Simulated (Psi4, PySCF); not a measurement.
Interaction energy of HF ··· HF (SMILES F and F). Monomers: optimised at B3LYP-D3(BJ) (def2-TZVP), held rigid. Orientation: lowest of the rigid-body minima from ten starts at GFN2-xTB. Only R, the distance of the centres of mass, is varied, so the lowest point isn't the relaxed dimer. The table gives interaction energies.

```
R / Å       A       B       C
-----  ------  ------  ------
2.20    45.28   38.73   27.34
2.38     7.87    3.25   -8.76
2.55    -6.85   -9.76  -21.67
2.79   -13.29  -14.45  -24.62
2.98   -13.67  -14.16  -22.20
3.21   -12.34  -12.68  -18.07
3.50   -10.11  -10.66  -13.19
3.78    -8.19   -8.82   -9.54
4.31    -5.58   -5.94   -5.45
4.95    -3.69   -3.82   -3.36
6.01    -2.07   -2.10   -1.87
7.28    -1.17   -1.18   -1.06
```

Energies in kJ/mol.

Q: Which curve belongs to which method? The methods are HF/aug-cc-pVTZ, counterpoise-corrected (Psi4); restricted B3LYP/6-31G*, spherical d, no counterpoise correction (PySCF); wB97X-D/def2-TZVP, counterpoise-corrected (Psi4 1.11).

A: A is HF/aug-cc-pVTZ; B is wB97X-D/def2-TZVP; C is RKS-B3LYP/6-31G*.
